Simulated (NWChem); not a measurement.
## Atomisation of trifluoromethane (CHF3)

SMILES: FC(F)F
```xyz
5

F     -0.6343    -0.0781     1.0845
C      0.0263     0.3339     0.0000
F     -0.6343    -0.0781    -1.0845
F      1.2384    -0.2257     0.0000
H      0.1130     1.4341     0.0000
```
Charge 0, spin multiplicity 1.

The numbers come from NWChem runs, not from measurements. All single points use one geometry, from B3LYP/def2-SVP, a minimum by its harmonic frequencies.

Basis set: def2-TZVP. The atomisation energy is electronic alone: no zero-point, thermal, spin-orbit or counterpoise terms. No value is extrapolated to the basis-set limit. Free atoms are single determinants with multiplicities F 2, C 3, H 2. Correlated methods freeze the same cores in atoms and molecule, 4 orbitals in all.

Relative cost: rough, from shared machines, SCF included, LDA (SVWN5) = 1. Costs are the molecule's.

B3LYP has NWChem's definition, with VWN1-RPA local correlation. No SCF solution was tested for a lower state. Open-shell Hartree-Fock references start from PBE0 orbitals; any time given for them includes that run.

| method | atomisation energy (kcal/mol) | relative cost |
|---|---|---|
| LDA (SVWN5) | 559.3 | 1 |
| PBE | (withheld) | under 3 |
| B3LYP | 452.8 | under 3 |
| HF | 311.8 | under 3 |
| BP86 | (withheld) | under 3 |
| PBE0 | (withheld) | under 3 |
| M06-2X | 460.6 | under 3 |
| TPSS | 460.6 | under 3 |
| MP2 | 465.4 | under 3 |

Question: Complete the blanks.

Answer: 
- PBE, atomisation energy (kcal/mol): 478.9
- BP86, atomisation energy (kcal/mol): 476.4
- PBE0, atomisation energy (kcal/mol): 458.5
